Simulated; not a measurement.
Born–Oppenheimer molecular dynamics of BClFH$_{3}$ (6 atoms, charge 0, multiplicity 1). It starts at the highest image of a converged band, a first-order saddle point between two minima.

The calculation used an electronic-structure code, RKS PBE/def2-mTZVP.

```
ensemble                      : NVE (velocity Verlet)
time step                     : 0.5 fs
steps asked                   : 200
starting velocities drawn for : 100 K
seed                          : 5718
```

First frame:

```xyz
6
Properties=species:S:1:pos:R:3
B 0.010 -0.184 0.027
F 0.012 0.147 1.542
H 1.056 0.105 -0.468
H -1.056 0.046 -0.452
Cl 0.069 -2.165 0.534
H 0.048 -1.063 1.628
```

**Question.** What does the run give?

**Answer.** All steps were run.

| Property | Result |
| --- | --- |
| steps done | 200 |
| time covered | 100 fs |
| mean temperature over the second half | 1366 K |
| spread of the potential energy over the second half | 3.4 meV per atom |
| mean potential energy of the second half above the start | -109.1 meV per atom |

The conserved energy stayed within 0.033 meV per atom of its start (net change -0.0012 meV per atom), so the integration is sound. The kinetic energy rose, since the run started high on the potential surface and went downhill. It ends in pieces (BFH2 + ClH), so much of that is their flight and rotation, not heat. A run of 0.1 ps of so small a system gives no equilibrium averages. The orbitals stay closed-shell, which can raise the energy where a bond breaks towards radicals; this wasn't checked here.

**Question.** What happens to the structure?

**Answer.** Between its relaxed ends the band would form B1–Cl5, F2–H6 and break B1–F2, Cl5–H6. These pairs go: B1–Cl5 2.05 → 4.04 Å, F2–H6 1.21 → 4.49 Å, B1–F2 1.55 → 1.34 Å, Cl5–H6 1.55 → 1.32 Å. In the last frame they stand as before the step (other bonds may differ from the relaxed reactants and products). It ends as BFH2 + ClH. Pairs count as bonded within 1.25 times the sum of covalent radii (0.12 Å more for H–H). Another seed would give other details.

**Question.** How do temperature and energy run in time?

**Answer.** 
```
time (fs)  T (K)  potential energy less start (eV)  conserved less start (meV/atom)
        0    100                             0.000                             0.00
        8     86                             0.007                             0.02
       16    391                            -0.150                             0.03
       24    863                            -0.394                            -0.02
       32   1027                            -0.479                            -0.01
       40   1102                            -0.518                             0.01
       48   1256                            -0.598                            -0.01
       56   1319                            -0.630                             0.01
       64   1353                            -0.648                             0.02
       72   1400                            -0.672                            -0.01
       80   1400                            -0.672                             0.00
       88   1330                            -0.636                             0.02
       96   1428                            -0.687                            -0.02
```

The run took 4.5 min on 1 thread of Intel(R) Xeon(R) Platinum 8259CL CPU @ 2.50GHz (Skylake/Cascade Lake), with other jobs on the host, peak memory 0.13 GiB.
